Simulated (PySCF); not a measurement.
Donors bound to Ga(H)3. All species are isolated molecules in the gas phase. One relaxed conformer stands for each flexible species; it need not be the lowest. Strings in code marks are SMILES.

These are PBE0-D3(BJ)/def2-TZVP // PBE0-D3(BJ)/def2-SVP (PySCF) values and carry that method's errors. All candidates: neutral, multiplicity 1. Excitations are Tamm–Dancoff values on a coarser integration grid. The basis has no diffuse functions, so Rydberg states are missing or too high.

```
Property                Value
-------------------  --------
S1 excitation (TDA)   5.06 eV
HOMO–LUMO gap         6.36 eV
HOMO                 -8.34 eV
```

Identify which member has these values.
(A) [Ga(H)3(CH3CN)]
(B) [Ga(H)3(NH3)]
(C) [Ga(H)3(CO)]
(D) `CN(C)C`

C, [Ga(H)3(CO)]. The others give `CN(C)C`: 5.99 eV, 7.23 eV, -6.08 eV; [Ga(H)3(NH3)]: 6.04 eV, 7.20 eV, -7.47 eV; [Ga(H)3(CH3CN)]: 5.69 eV, 6.78 eV, -7.28 eV
